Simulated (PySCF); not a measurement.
The PySCF input:
```python
from pyscf import gto, scf

mol = gto.M(
    atom='''
C     0.12936779   -0.11365059    1.20176362
N    -0.39953071    0.38942084    0.00432159
C     0.10466808   -0.11229034   -1.20429388
H     0.93535043   -0.85304352    1.07891682
H     0.49378434    0.72633522    1.80629429
H    -0.68484703   -0.56108736    1.78673618
H     0.91299422   -0.85181233   -1.09885508
H     0.45660711    0.72838261   -1.81522825
H    -0.72138930   -0.55907494   -1.77293355
''',
    basis='6-31g**',
    spin=1,
    verbose=4,
)

mf = scf.ROHF(mol)
mf.kernel()
```

### Question
What does this run give for the number of basis functions, Mulliken (on the basis functions themselves) charges in atom order, dipole moment, nuclear repulsion energy?

### Answer

```yaml
number_of_basis_functions: 72
Mulliken (on the basis functions themselves) charges in atom order: C1 -0.16, N2 -0.39, C3 -0.16, H4 0.09, H5 0.13, H6 0.13, H7 0.09, H8 0.13, H9 0.13
dipole_moment: 1.47 D
nuclear_repulsion_energy: 77.4941 Eh
```

These values belong to the state on which the SCF converged, which isn't shown to be the lowest.
